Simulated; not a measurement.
Harmonic frequencies (cm⁻¹) at PBE0-D4/def2-TZVPD from the program: 458, 458, 626, 797, 797, 980.

(1) Which molecule is it?
A. `[OH-]`
B. `[O-][SiH3]`
C. `[F][Al-]([F])([F])[F]`
D. `F[C-](F)F`

Results:

(1) D.

Wall-clock times of runs on species here: PBE0-D4/def2-TZVPD vibrational analysis (4 runs), 1.4 to 48 s each. They ran on 2 threads (processor not recorded). Development build of the program.
